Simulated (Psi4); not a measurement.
Pair of molecules, SMILES F with SMILES C (the first has 2 atoms); geometry from B3LYP-D3(BJ)/def2-TZVP, rigid monomers moved along the line of their centres of mass till H2···C3 is 2.06 Å.
(charge 0, multiplicity 1):
```tsv
atom	x (Å)	y (Å)	z (Å)
F	-0.3093	-0.0240	-0.3173
H	-0.2490	-0.0113	0.6076
C	-0.0604	-0.0316	2.6626
H	-0.2637	0.9848	2.3228
H	0.0170	-0.0249	3.7482
H	-0.8753	-0.6973	2.3757
H	0.8825	-0.3878	2.2466
```

These are SAPT0/jun-cc-pV(D+d)Z (Psi4) values and carry that method's errors.

**Question.** Which attractive term is largest, and how does the interaction split up?

**Answer.** electrostatics -1.99, exchange 5.53, induction -2.28, dispersion -1.48, total -0.22 kcal/mol; the largest attraction is induction.
